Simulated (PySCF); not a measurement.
**One shape, several levels: C2H5ClO2S (ethanesulfonyl chloride)**

We compute a comparison of 3 runs (HF/STO-3G, HF/6-311G**, CAM-B3LYP/def2-SVP) of C2H5ClO2S (ethanesulfonyl chloride). Input form: a Python script.

The results are computed with PySCF 2.14.0.

## (1) The system as given

C2H5ClO2S has 11 atoms, charge 0, and is taken as a singlet. SMILES: `CCS(=O)(=O)Cl`. The coordinates come from a GFN2-xTB relaxation. This is one conformer, not always the lowest.

Bond lengths: C1–C2 1.504 Å, C2–S3 1.804 Å, S3–O4 1.426 Å, S3–O5 1.427 Å, S3–Cl6 2.039 Å, C1–H7 1.087 Å, C1–H8 1.087 Å, C1–H9 1.087 Å, C2–H10 1.085 Å, C2–H11 1.086 Å. Some angles: C1–C2–S3 107.1°, C2–S3–O4 110.6°, C2–S3–O5 110.9°, C2–S3–Cl6 101.5°, O4–S3–O5 118.9°, O4–S3–Cl6 106.9°, O5–S3–Cl6 106.4°, C1–C2–H10 114.3°, C1–C2–H11 113.2°, S3–C2–H10 106.1°.

## (2) Energy and forces at HF/STO-3G (run 1)

calc.py

```python
import pyscf.grad
from pyscf import gto

molecule = gto.M(
    atom='''
C       -0.085490      -0.933820       0.932920
C        0.682870      -0.321700      -0.205960
S       -0.362630       0.962070      -0.923520
O       -1.680520       0.467290      -1.151760
O        0.314760       1.635740      -1.982870
Cl      -0.488150       2.290630       0.617510
H        0.443880      -1.788120       1.348070
H       -1.057910      -1.263280       0.574790
H       -0.236600      -0.202220       1.722680
H        1.603650       0.169320       0.089460
H        0.866130      -1.015900      -1.021330
''',
    verbose=4,
    max_memory=1860,
    basis='sto-3g',
)

mf = molecule.RHF()
mf.conv_tol = 1e-10
mf.kernel()
if not mf.converged:
    mf = mf.newton().run(mf.mo_coeff, mf.mo_occ)

energy = mf.e_tot
print('Final energy', energy)
grad = mf.Gradients().kernel()
dip = mf.dip_moment()
pop, q = mf.mulliken_pop()
```

Launch:

```bash
$ OMP_NUM_THREADS=1 python calc.py
```

Log:

```text
PySCF version 2.14.0

[... 69 lines left out ...]
converged SCF energy = -1072.78861615073
Final energy -1072.7886161507304
[... 11 lines left out ...]
Dipole moment(X, Y, Z, Debye):  2.26261, -3.74257,  0.99586
[... 16 lines left out ...]
pop of  2 S 2pz           1.98267
pop of  2 S 3px           1.08249
pop of  2 S 3py           1.12634
pop of  2 S 3pz           1.08360
pop of  3 O 1s            1.99879
pop of  3 O 2s            1.94862
pop of  3 O 2px           1.12545
pop of  3 O 2py           1.68184
pop of  3 O 2pz           1.74953
pop of  4 O 1s            1.99880
pop of  4 O 2s            1.94884
pop of  4 O 2px           1.67664
pop of  4 O 2py           1.59442
pop of  4 O 2pz           1.28495
pop of  5 Cl 1s           1.99999
pop of  5 Cl 2s           1.99942
pop of  5 Cl 3s           1.98504
pop of  5 Cl 2px          1.99975
pop of  5 Cl 2py          1.99600
pop of  5 Cl 2pz          1.99497
pop of  5 Cl 3px          1.98574
pop of  5 Cl 3py          1.72432
pop of  5 Cl 3pz          1.65371
pop of  6 H 1s            0.91346
pop of  7 H 1s            0.91012
pop of  8 H 1s            0.90872
pop of  9 H 1s            0.89073
pop of  10 H 1s           0.89400
 ** Mulliken atomic charges  **
charge of    0C =     -0.19329
charge of    1C =     -0.20365
charge of    2S =      1.26079
charge of    3O =     -0.50424
charge of    4O =     -0.50366
charge of    5Cl =     -0.33893
charge of    6H =      0.08654
charge of    7H =      0.08988
charge of    8H =      0.09128
charge of    9H =      0.10927
charge of   10H =      0.10600
```

Run time: 7.5 s. Hardware: 1 thread of Intel Xeon at 2.50GHz (Skylake/Cascade Lake), shared host; peak memory 0.12 GiB.

## (3) Energy and gradient at HF/6-311G(d,p) (run 2)

input.py

```python
import pyscf.grad
from pyscf import gto, scf

mol = gto.Mole()
mol.atom = '''
C     -0.161553    -1.764664     1.762963
C      1.290437    -0.607925    -0.389208
S     -0.685271     1.818049    -1.745200
O     -3.175723     0.883050    -2.176511
O      0.594810     3.091101    -3.747081
Cl    -0.922470     4.328663     1.166925
H      0.838812    -3.379057     2.547483
H     -1.999160    -2.387253     1.086196
H     -0.447109    -0.382140     3.255393
H      3.030459     0.319968     0.169055
H      1.636748    -1.919773    -1.930034
'''
mol.unit = 'bohr'
mol.spin = 0
mol.basis = '6-311g**'
mol.max_memory = 1860
mol.verbose = 4
mol.build()

mf = scf.RHF(mol)
mf.conv_tol = 1e-10
mf.kernel()
if not mf.converged:
    mf = mf.newton().run(mf.mo_coeff, mf.mo_occ)

etot = mf.e_tot
print('E(%s) = %.9f' % ('HF', etot))
grad = mf.Gradients().kernel()
dip = mf.dip_moment()
pop, q = mf.mulliken_pop()
```

Launch:

```bash
$ OMP_NUM_THREADS=1 python input.py
```

Log:

```text
PySCF version 2.14.0

[... 69 lines left out ...]
converged SCF energy = -1085.38104381573
[... 12 lines left out ...]
Dipole moment(X, Y, Z, Debye):  2.61296, -3.15090,  3.14081
[... 127 lines left out ...]
pop of  6 H 3s            0.07940
pop of  6 H 2px           0.00664
pop of  6 H 2py           0.01223
pop of  6 H 2pz           0.00623
pop of  7 H 1s            0.26460
pop of  7 H 2s            0.49284
pop of  7 H 3s            0.06773
pop of  7 H 2px           0.01510
pop of  7 H 2py           0.00459
pop of  7 H 2pz           0.00519
pop of  8 H 1s            0.26602
pop of  8 H 2s            0.50437
pop of  8 H 3s            0.06771
pop of  8 H 2px           0.00454
pop of  8 H 2py           0.00954
pop of  8 H 2pz           0.01081
pop of  9 H 1s            0.26442
pop of  9 H 2s            0.48520
pop of  9 H 3s            0.04495
pop of  9 H 2px           0.01391
pop of  9 H 2py           0.00608
pop of  9 H 2pz           0.00479
pop of  10 H 1s           0.26287
pop of  10 H 2s           0.48192
pop of  10 H 3s           0.04229
pop of  10 H 2px          0.00411
pop of  10 H 2py          0.01031
pop of  10 H 2pz          0.01096
 ** Mulliken atomic charges  **
charge of    0C =     -0.28041
charge of    1C =     -0.38795
charge of    2S =      1.24772
charge of    3O =     -0.58642
charge of    4O =     -0.58253
charge of    5Cl =     -0.18797
charge of    6H =      0.12240
charge of    7H =      0.14995
charge of    8H =      0.13701
charge of    9H =      0.18064
charge of   10H =      0.18755
```

It took 82 s on 1 thread of Intel Xeon at 2.50GHz (Skylake/Cascade Lake), shared host; peak memory 0.65 GiB.

## (4) Energy and forces at CAM-B3LYP/def2-SVP (run 3)

run.py

```python
import pyscf.grad
from pyscf import gto, dft

system = gto.M(
    atom='''
C     -0.161553    -1.764664     1.762963
C      1.290437    -0.607925    -0.389208
S     -0.685271     1.818049    -1.745200
O     -3.175723     0.883050    -2.176511
O      0.594810     3.091101    -3.747081
Cl    -0.922470     4.328663     1.166925
H      0.838812    -3.379057     2.547483
H     -1.999160    -2.387253     1.086196
H     -0.447109    -0.382140     3.255393
H      3.030459     0.319968     0.169055
H      1.636748    -1.919773    -1.930034
''',
    verbose=4,
    max_memory=1860,
    unit='bohr',
    charge=0,
    basis='def2-svp',
)

mf = dft.RKS(system, xc='cam-b3lyp')
mf.grids.level = 5
mf.conv_tol = 1e-10
mf.kernel()
if not mf.converged:
    mf = mf.newton().run(mf.mo_coeff, mf.mo_occ)

etot = mf.e_tot
print('Final energy', etot)
grad = mf.Gradients().kernel()
mf.analyze()
```

Launch:

```bash
$ OMP_NUM_THREADS=1 python run.py
```

Log:

```text
PySCF version 2.14.0

[... 99 lines left out ...]
Nuclear Repulsion Energy =             424.930806323458910
[... 12 lines left out ...]
MO #7   energy= -9.55232094963619  occ= 2
[... 10 lines left out ...]
MO #18  energy= -0.90529554818617  occ= 2
[... 10 lines left out ...]
MO #29  energy= -0.43002469154324  occ= 2
[... 10 lines left out ...]
MO #40  energy= 0.15191291099543   occ= 0
[... 10 lines left out ...]
MO #51  energy= 0.61782722524294   occ= 0
[... 10 lines left out ...]
MO #62  energy= 0.812457395596323  occ= 0
[... 10 lines left out ...]
MO #73  energy= 1.08530551700543   occ= 0
[... 10 lines left out ...]
MO #84  energy= 1.55461556207424   occ= 0
[... 10 lines left out ...]
MO #95  energy= 2.00668701446265   occ= 0
[... 10 lines left out ...]
MO #106 energy= 2.70242361150099   occ= 0
[... 10 lines left out ...]
MO #117 energy= 3.53380652122876   occ= 0
[... 92 lines left out ...]
pop of  5 Cl 3dxz         0.00171
pop of  5 Cl 3dx2-y2      0.00254
pop of  6 H 1s            0.87761
pop of  6 H 2s            0.00719
pop of  6 H 2px           0.00021
pop of  6 H 2py           0.00074
pop of  6 H 2pz           0.00026
pop of  7 H 1s            0.86877
pop of  7 H 2s            0.00976
pop of  7 H 2px           0.00105
pop of  7 H 2py           0.00021
pop of  7 H 2pz           0.00013
pop of  8 H 1s            0.87774
pop of  8 H 2s            0.00842
pop of  8 H 2px           0.00007
pop of  8 H 2py           0.00053
pop of  8 H 2pz           0.00076
pop of  9 H 1s            0.85612
pop of  9 H 2s            0.01005
pop of  9 H 2px           0.00109
pop of  9 H 2py           0.00034
pop of  9 H 2pz           0.00017
pop of  10 H 1s           0.85375
pop of  10 H 2s           0.01000
pop of  10 H 2px          0.00015
pop of  10 H 2py          0.00069
pop of  10 H 2pz          0.00063
 ** Mulliken atomic charges  **
charge of    0C =     -0.29973
charge of    1C =     -0.28892
charge of    2S =      1.72550
charge of    3O =     -0.75205
charge of    4O =     -0.75194
charge of    5Cl =     -0.24642
charge of    6H =      0.11399
charge of    7H =      0.12007
charge of    8H =      0.11247
charge of    9H =      0.13224
charge of   10H =      0.13479
Dipole moment(X, Y, Z, Debye):  2.15205, -2.55896,  2.44712
```

It took 3.2 min on 1 thread of Intel Xeon at 2.50GHz (Skylake/Cascade Lake), shared host; peak memory 1.2 GiB.

## (5) The series

```
run               level  integration grid   energy (Eh)  dipole moment (D)  HOMO energy (eV)  LUMO energy (eV)  wall time
  1           HF/STO-3G                 –  -1072.788616               4.49             -8.94              5.31      7.5 s
  2         HF/6-311G**                 –  -1085.381044               5.16            -12.89              2.37       82 s
  3  CAM-B3LYP/def2-SVP                 5  -1087.467672               4.14            -10.19              0.10    3.2 min
```

## (6) Outcome

| quantity | value |
| --- | --- |
| run 3: total energy | -1087.46767 Eh |
| run 3: dipole moment | 4.14 D |
| run 3: HOMO energy | -10.19 eV |
| run 3: LUMO energy | 0.10 eV |
| run 3: HOMO–LUMO gap | 10.29 eV |
| run 3: largest force on an atom | 1.594 eV/Å |

The dipole moment (its size) runs from 4.14 D (CAM-B3LYP/def2-SVP) to 5.16 D (HF/6-311G**). The two ends differ in method and basis. The HOMO–LUMO gap runs from 10.29 eV (CAM-B3LYP/def2-SVP) to 15.26 eV (HF/6-311G**). In run 1 the basis is minimal, so the values are rough. All runs together took 4.7 min, the longest 3.2 min.
